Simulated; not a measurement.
I need a ranking of conformers of C₄H₅NO, SMILES C=C(C#N)OC. Use the program's Python interface. Use (for the species named): r2SCAN, cc-pVDZ basis, multiplicity 1.

`run_conformers.py`:
```python
# -*- coding: utf-8 -*-
"""Conformer energies of C4H5NO."""

import dft as az
from rdkit import Chem
from rdkit.Chem import AllChem

rd = Chem.AddHs(Chem.MolFromSmiles("C=C(C#N)OC"))
ids = list(AllChem.EmbedMultipleConfs(rd, numConfs=20, randomSeed=713, pruneRmsThresh=0.4))
field = [energy for _, energy in AllChem.MMFFOptimizeMoleculeConfs(rd)]
distinct = {round(e, 2): i for i, e in zip(ids, field)}
chosen = sorted(distinct.items())[:5]
found = []
for force_field, index in chosen:
    system = az.Crystal.molecule()
    for atom, xyz in zip(rd.GetAtoms(), rd.GetConformer(index).GetPositions()):
        system = system.atom(atom.GetSymbol(), xyz.round(5).tolist())
    calc = (
        system.calculation()
        .basis(gaussian="cc-pVDZ")  # atom-centred Gaussian functions
        .functional("r2scan")
    )
    found.append(calc.run().report["free_energy_ev"])
print("conformer   MMFF (kcal/mol)   this level (kcal/mol)")
for (force_field, index), e in zip(chosen, found):
    print(f"{index:9d} {force_field - chosen[0][0]:17.2f} {23.060548 * (e - min(found)):17.3f}")
```

```console
$ python run_conformers.py
conformer   MMFF (kcal/mol)   this level (kcal/mol)
        2              0.00             1.226
        1              0.37             0.000
```

The conformers keep their force-field geometries. Wall time of the script: 10 s on 1 thread of Arm Neoverse V2, on a shared host, peak memory 0.28 GiB.

(A comment or docstring line of the script was reworded after the run, the code is as it ran; lines on the test bed's own set-up are left out of the output.)
